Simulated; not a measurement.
System: sum formula Si₂H₂F₃, charge 0, multiplicity 2. It need not be the lowest isomer of its formula. 
Coordinates optimised at B3LYP-D3(BJ)/def2-TZVP:
```
Si
F 1 1.5957
F 1 1.5981 2 107.83
H 1 1.4768 2 107.04 3 -115.88
Si 1 2.3549 4 118.88 2 123.22
F 5 1.6148 1 109.40 4 -54.67
H 5 1.4886 6 107.10 1 -122.98
```
Charge 0, spin multiplicity 2.


Property: enthalpy of formation at 298 K (from the atomisation energy, B3LYP-D3(BJ)/def2-TZVP harmonic zero-point and thermal terms from the program, and the atoms' enthalpies of formation in the G2/97 table, which holds older values for B and Si; no spin-orbit terms, and no core term in the frozen-core levels), in kcal/mol. Cores are frozen in the correlated levels unless marked. Open shells are spin-unrestricted. No spin-orbit coupling. No relativistic terms. The coupled-cluster limit lacks core correlation, which all-electron functionals hold. Basis-set limits of correlation are two-point, X^-3; Hartree-Fock from the larger set.

| level | program | enthalpy of formation at 298 K (kcal/mol) |
|---|---|---|
| revPBE/def2-TZVPD | unnamed code | -201.7 |
| PBE0/6-31G* | unnamed code | -202.2 |
| PBE0-D3(BJ)/def2-TZVP | unnamed code + dftd3 | -214.7 |
| HSE06/def2-TZVPD | unnamed code | -212.2 |

Question: Predict the CCSD(T)/CBS(cc-pV(T+d)Z,cc-pV(Q+d)Z) result.

Answer: -229.2 kcal/mol
